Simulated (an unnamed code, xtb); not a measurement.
Stretching the B1–H2 bond in BH3 (SMILES B) (multiplicity 1 held, fragments rigid). Energies count from the point at 1.189 Å.
Geometry at that point (charge 0, multiplicity 1):
```xyz
4

B      0.00000     0.00000     0.00000
H     -0.12726     1.18258    -0.00145
H     -0.96040    -0.70151    -0.01499
H      1.08766    -0.48107     0.01644
```

Unrestricted levels (U-) break spin symmetry where that is lower. Full CI gives the lowest state of the spin. Left out are points that failed, MP2 points that dive below the minimum, coupled-cluster points behind a jump of the amplitudes or a sharp parting from full CI or MRCI, small-basis points behind a change of solution, and semi-empirical points at long bonds. Levels need not reach the same state.

Correlated levels freeze the cores.

Run with the unnamed code with Gaussian orbitals; xtb for the GFN methods. Each number belongs to the level named beside it. The GFN methods have no spin term and hold the electronic entropy of 300 K.

Energies in eV.

```json
[
 {"R (Å)": "0.952", "GFN2-xTB": "0.97", "U-HF/cc-pVDZ": "1.20", "U-SCS-MP2/cc-pVDZ": "1.24", "U-CCSD/cc-pVDZ": "1.25", "FCI/cc-pVDZ": "1.25"},
 {"R (Å)": "1.070", "GFN2-xTB": "0.13", "U-HF/cc-pVDZ": "0.26", "U-SCS-MP2/cc-pVDZ": "0.28", "U-CCSD/cc-pVDZ": "0.28", "FCI/cc-pVDZ": "0.29"},
 {"R (Å)": "1.189", "GFN2-xTB": "0.00", "U-HF/cc-pVDZ": "0.00", "U-SCS-MP2/cc-pVDZ": "0.00", "U-CCSD/cc-pVDZ": "0.00", "FCI/cc-pVDZ": "0.00"},
 {"R (Å)": "1.308", "GFN2-xTB": "0.19", "U-HF/cc-pVDZ": "0.13", "U-SCS-MP2/cc-pVDZ": "0.11", "U-CCSD/cc-pVDZ": "0.10", "FCI/cc-pVDZ": "0.10"},
 {"R (Å)": "1.427", "GFN2-xTB": "0.51", "U-HF/cc-pVDZ": "0.47", "U-SCS-MP2/cc-pVDZ": "0.43", "U-CCSD/cc-pVDZ": "0.41", "FCI/cc-pVDZ": "0.40"},
 {"R (Å)": "1.606", "GFN2-xTB": "1.10", "U-HF/cc-pVDZ": "1.17", "U-SCS-MP2/cc-pVDZ": "1.10", "U-CCSD/cc-pVDZ": "1.05", "FCI/cc-pVDZ": "1.04"},
 {"R (Å)": "1.784", "GFN2-xTB": "1.75", "U-HF/cc-pVDZ": "1.95", "U-SCS-MP2/cc-pVDZ": "1.84", "U-CCSD/cc-pVDZ": "1.75", "FCI/cc-pVDZ": "1.73"},
 {"R (Å)": "2.081", "GFN2-xTB": "2.78", "U-HF/cc-pVDZ": "3.01", "U-SCS-MP2/cc-pVDZ": "3.36", "U-CCSD/cc-pVDZ": "2.83", "FCI/cc-pVDZ": "2.76"},
 {"R (Å)": "2.379", "GFN2-xTB": "3.66", "U-HF/cc-pVDZ": "3.47", "U-SCS-MP2/cc-pVDZ": "4.11", "U-CCSD/cc-pVDZ": "3.66", "FCI/cc-pVDZ": "3.54"},
 {"R (Å)": "2.736", "GFN2-xTB": "4.47", "U-HF/cc-pVDZ": "3.68", "U-SCS-MP2/cc-pVDZ": "4.43", "U-CCSD/cc-pVDZ": "4.27", "FCI/cc-pVDZ": "4.12"},
 {"R (Å)": "3.211", "GFN2-xTB": "5.15", "U-HF/cc-pVDZ": "3.77", "U-SCS-MP2/cc-pVDZ": "4.55", "U-CCSD/cc-pVDZ": "4.55", "FCI/cc-pVDZ": "4.47"},
 {"R (Å)": "3.806", "GFN2-xTB": "left out", "U-HF/cc-pVDZ": "3.79", "U-SCS-MP2/cc-pVDZ": "4.58", "U-CCSD/cc-pVDZ": "4.60", "FCI/cc-pVDZ": "4.59"}
]
```

Doubts at one or more of the structures used: a spin-contaminated determinant (U-HF/cc-pVDZ, U-SCS-MP2/cc-pVDZ, U-CCSD/cc-pVDZ); T1 above 0.05 (U-CCSD/cc-pVDZ).
